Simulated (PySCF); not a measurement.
Structure problem from calculated spectra and properties.

Formula: C4H5B.

* Rotational structure: rotational constants A, B, C: 9.166, 7.653, 4.171 GHz [PBE0-D3(BJ)/def2-SVP]
* NMR, other nuclei: isotropic shieldings of nuclei other than C and H, by class: 27 (1 B) ppm [GIAO KT3/pcSseg-2]
* UV, strongest line: among the 10 lowest singlet transitions: S10 at 7.61 eV (163 nm, f = 0.173) [TDDFT PBE0/def2-SVPD]
* UV, first state: lowest singlet excitation: 2.39 eV (519 nm, f = 0.003) [TDDFT PBE0/def2-SVPD]
* 13C NMR: chemical shifts (computed TMS as zero) by class: 159.8 (2 C), 124.8 (2 C) ppm [GIAO KT3/pcSseg-2]
* Dipole: 1.04 D [PBE0/def2-SVPD]
* Polarisability: 56.1 au [PBE0/def2-SVPD]

The electronic properties come from PySCF, for the isolated species, density fitting. Levels stand in brackets. Geometry: PBE0-D3(BJ)/def2-SVP; no solvent, vibrations or thermal averaging. NMR values are class means; diastereotopic atoms form classes of their own.

**Question.** Propose a structure and show how it fits.

**Answer.** Numbering: `[BH:1]1[CH:2]=[CH:3][CH:4]=[CH:5]1`. 4 carbons fall into 2 classes; from least to most shielded: unsaturated ring CH carbon [C3/C4] (159.8 ppm, 2 C), unsaturated ring CH carbon [C2/C5] (124.8 ppm, 2 C). The other shieldings belong to: 27 ppm, ring boron [B1]. S1 is mainly HOMO→LUMO (weight 0.99); the largest Löwdin shares of the orbital it empties are 0.25 on each of 2 atoms of one kind (unsaturated ring CH carbon) and 0.19 on each of 2 atoms of one kind (unsaturated ring CH carbon), of the orbital it fills 0.29 on the ring boron and 0.17 on each of 2 atoms of one kind (unsaturated ring CH carbon). The optimised geometry has point group C2v and is an asymmetric top. Structure: `C1=CC=CB1` (borole). Computed isomers that give other values at the same levels: `BC(=C)C#C` (rotational constant A: 10.233 GHz; this holds for the one conformer computed); `C#CBC=C` (rotational constant A: 12.794 GHz; this holds for the one conformer computed); `BC#CC=C` (rotational constant A: 35.872 GHz; this holds for the one conformer computed). The assignments are read from this structure; whether some other isomer fits the data as well wasn't checked.

Wall time of the runs with 10 atoms in the input: PBE0-D3(BJ)/def2-SVP geometry optimisation (4 runs), 8.5 to 36 s each; TDDFT PBE0/def2-SVPD, 16 s; KT3/pcSseg-2 NMR shielding, 22 s. They ran on one thread (processor not recorded). The times give a sense of scale, and aren't a controlled comparison.
